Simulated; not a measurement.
System: CHN, charge 0, singlet. CHN (formonitrile, SMILES N#C).
wB97X-D3(BJ)/def2-SVP geometry:
```
C
N 1 1.1535
H 1 1.0808 2 180.00
```

Hartree-Fock and CCSD correlation energies in hartree. Radicals and triplets start from unrestricted determinants; spin-orbit coupling is neglected. Cores are frozen in correlated methods. No relativity.

| basis | X | E(HF) | E(corr, CCSD) |
|---|---|---|---|
| cc-pVTZ | 3 | -92.90765 | -0.34942 |
| cc-pVQZ | 4 | -92.91396 | -0.36776 |
| cc-pV5Z | 5 | -92.91527 | withheld |

Problem. Fit E(corr) = E∞ + A/X³ to X = 3 and 4, predict X = 5, and compare with the run.

Solution. A = (-0.34942 - (-0.36776))/(1/27 - 1/64) = 0.8565; E∞ = -0.36776 - A/64 = -0.38114; at X = 5, E∞ + A/125 = -0.37429. The run gave -0.37395, 0.34 mEh above the prediction. The same form on X = 4 and 5 gives E∞ = -0.38044, 0.70 mEh above the first estimate.
